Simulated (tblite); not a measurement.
# C3H6FN (SMILES C/N=C/CF): IPEA1-xTB

Aim: the solvation energy at fixed shape (GBSA, ch2cl2) of C3H6FN at IPEA1-xTB, from 2 runs. 

The results are computed with tblite 0.8.0.

3 further runs of the same task are left out: 1 that didn't finish, 2 set aside as unsound or not needed.

**1. The molecule**

C3H6FN: 11 atoms, total charge 0, spin state singlet. SMILES: `C/N=C/CF`. The shape is that of a GFN2-xTB optimisation. This is one conformer, not always the lowest.

Bond lengths: C1–N2 1.427 Å, N2–C3 1.252 Å, C3–C4 1.494 Å, C4–F5 1.371 Å, C1–H6 1.090 Å, C1–H7 1.091 Å, C1–H8 1.098 Å, C3–H9 1.099 Å, C4–H10 1.097 Å, C4–H11 1.094 Å. Some angles: C1–N2–C3 120.7°, N2–C3–C4 120.8°, C3–C4–F5 110.5°, N2–C1–H6 108.0°, N2–C1–H7 108.0°, N2–C1–H8 113.8°, N2–C3–H9 124.2°, C4–C3–H9 115.0°, C3–C4–H10 110.4°, C3–C4–H11 111.5°.

**2. A calculation of the kind “dissociation” at IPEA1-xTB**

input.xyz

```xyz
11

C     -0.962800    -0.273710     1.618630
N     -0.695520    -0.268320     0.216910
C      0.397940     0.154110    -0.224020
C      0.691810     0.131460    -1.688870
F      1.657060     1.053960    -2.000370
H     -1.866590     0.311360     1.791260
H     -1.173200    -1.301080     1.918210
H     -0.141080     0.126580     2.227470
H      1.206300     0.551640     0.405950
H      1.084410    -0.849570    -1.984770
H     -0.198340     0.363560    -2.280400
```

calc.py

```python
import json
import numpy as np
from tblite.interface import Calculator
from tblite.interface import symbols_to_numbers

symbols = list(map(str, np.loadtxt("input.xyz", skiprows=2, usecols=0, dtype=str, ndmin=1)))
numbers = np.array(symbols_to_numbers(symbols))
positions = np.loadtxt("input.xyz", skiprows=2, usecols=(1, 2, 3), ndmin=2) / 0.52917721

def run(atoms, charge, uhf):
    calculator = Calculator("IPEA1-xTB", numbers[atoms], positions[atoms], charge=charge, uhf=uhf)
    calculator.set("verbosity", 0)
    calculator.add("spin-polarization", 1.0)
    return calculator.singlepoint()

res = run(list(range(len(numbers))), 0, 0)
a, b = [0, 1, 2, 3, 5, 6, 7, 8, 9, 10], [4]  # atoms on either side of the bond
channels = [[0, 1, 0, 1], [1, 0, -1, 0], [-1, 0, 1, 0]]  # charge and unpaired electrons of a, then of b
print(f"whole molecule: E = {res.get('energy'):.8f} Eh")
print("fragment a:", " ".join(symbols[i] for i in a), "  fragment b:", " ".join(symbols[i] for i in b))
de = []
for qa, na, qb, nb in channels:
    ea, eb = run(a, qa, na).get("energy"), run(b, qb, nb).get("energy")
    de.append(float(ea + eb - res.get("energy")))
    print(f"a({qa:+d}, {na}) + b({qb:+d}, {nb}): E(a) = {ea:.6f}, E(b) = {eb:.6f} Eh, snapping energy {de[-1] * 627.5095:.3f} kcal/mol")
out = {k: np.asarray(res.get(k)).tolist() for k in ("energy", "gradient", "charges", "dipole", "orbital-energies", "orbital-occupations")}
out.update(symbols=symbols, positions=(positions * 0.529177210903).tolist(), snap=de)
json.dump(out, open("results.json", "w"))
```

Command:

```sh
$ python calc.py
```

The program printed:

```text
whole molecule: E = -19.83372102 Eh
fragment a: C N C C H H H H H H   fragment b: F
a(+0, 1) + b(+0, 1): E(a) = -14.298202, E(b) = -5.247241 Eh, snapping energy 180.897 kcal/mol
a(+1, 0) + b(-1, 0): E(a) = -13.796076, E(b) = -5.627744 Eh, snapping energy 257.217 kcal/mol
a(-1, 0) + b(+1, 0): E(a) = -14.516214, E(b) = -4.216279 Eh, snapping energy 691.031 kcal/mol
```

It took 0.48 s on 1 thread of Intel Xeon at 2.50GHz (Skylake/Cascade Lake), shared host.

**3. A calculation of the kind “dissociation” at IPEA1-xTB (GBSA ch2cl2)**

geom.xyz

```xyz
11
start geometry
C     -0.962800    -0.273710     1.618630
N     -0.695520    -0.268320     0.216910
C      0.397940     0.154110    -0.224020
C      0.691810     0.131460    -1.688870
F      1.657060     1.053960    -2.000370
H     -1.866590     0.311360     1.791260
H     -1.173200    -1.301080     1.918210
H     -0.141080     0.126580     2.227470
H      1.206300     0.551640     0.405950
H      1.084410    -0.849570    -1.984770
H     -0.198340     0.363560    -2.280400
```

job.py

```python
import json
import numpy as np
from tblite.interface import Calculator
from tblite.interface import symbols_to_numbers

symbols = list(map(str, np.loadtxt("geom.xyz", skiprows=2, usecols=0, dtype=str, ndmin=1)))
numbers = np.array(symbols_to_numbers(symbols))
positions = np.loadtxt("geom.xyz", skiprows=2, usecols=(1, 2, 3), ndmin=2) / 0.52917721

def run(atoms, charge, uhf):
    calc = Calculator("IPEA1-xTB", numbers[atoms], positions[atoms], charge=charge, uhf=uhf)
    calc.set("verbosity", 0)
    calc.add("spin-polarization", 1.0)
    calc.add("gbsa-solvation", "ch2cl2")
    return calc.singlepoint()

wfn = run(list(range(len(numbers))), 0, 0)
a, b = [0, 1, 2, 3, 4, 6, 7, 8, 9, 10], [5]  # atoms on either side of the bond
channels = [[0, 1, 0, 1], [1, 0, -1, 0]]  # charge and unpaired electrons of a, then of b
print(f"whole molecule: E = {wfn.get('energy'):.8f} Eh")
print("fragment a:", " ".join(symbols[i] for i in a), "  fragment b:", " ".join(symbols[i] for i in b))
de = []
for qa, na, qb, nb in channels:
    ea, eb = run(a, qa, na).get("energy"), run(b, qb, nb).get("energy")
    de.append(float(ea + eb - wfn.get("energy")))
    print(f"a({qa:+d}, {na}) + b({qb:+d}, {nb}): E(a) = {ea:.6f}, E(b) = {eb:.6f} Eh, snapping energy {de[-1] * 2625.4996:.3f} kJ/mol")
out = {k: np.asarray(wfn.get(k)).tolist() for k in ("energy", "gradient", "charges", "dipole", "orbital-energies", "orbital-occupations")}
out.update(symbols=symbols, positions=(positions * 0.529177210903).tolist(), snap=de)
json.dump(out, open("results.json", "w"))
```

Command:

```sh
$ python job.py
```

The program printed:

```text
whole molecule: E = -19.84122583 Eh
fragment a: C N C C F H H H H H   fragment b: H
a(+0, 1) + b(+0, 1): E(a) = -19.158800, E(b) = -0.420502 Eh, snapping energy 687.679 kJ/mol
a(+1, 0) + b(-1, 0): E(a) = -18.738679, E(b) = -0.762577 Eh, snapping energy 892.591 kJ/mol
```

Wall time 0.41 s (1 thread of Intel Xeon at 2.50GHz (Skylake/Cascade Lake), shared host).

**4. Outcome**

At IPEA1-xTB:

| quantity | value |
| --- | --- |
| gas phase: total energy | -19.83372 Eh |
| gas phase: dipole moment | 1.76 D |
| gas phase: HOMO energy | -11.95 eV |
| gas phase: LUMO energy | -6.35 eV |
| gas phase: HOMO–LUMO gap | 5.60 eV |
| gas phase: largest force on an atom | 0.632 eV/Å |
| GBSA, ch2cl2: total energy | -19.84123 Eh |
| GBSA, ch2cl2: dipole moment | 1.86 D |
| GBSA, ch2cl2: HOMO energy | -12.00 eV |
| GBSA, ch2cl2: LUMO energy | -6.42 eV |
| GBSA, ch2cl2: HOMO–LUMO gap | 5.57 eV |
| GBSA, ch2cl2: largest force on an atom | 0.677 eV/Å |
| energy change from gas to solvent at fixed shape | -0.204 eV |

In words: The solvent model (GBSA, ch2cl2) lowers the energy by 0.20 eV (−19.7 kJ/mol) at the same shape. The largest force (GBSA, ch2cl2) is 0.68 eV/Å: the shape isn't a stationary point for this species at this level. The largest force (gas phase) is 0.63 eV/Å: the shape isn't a stationary point for this species at this level. Mulliken charges (GBSA, ch2cl2) run from -0.25 on N2 to +0.08 on C4.
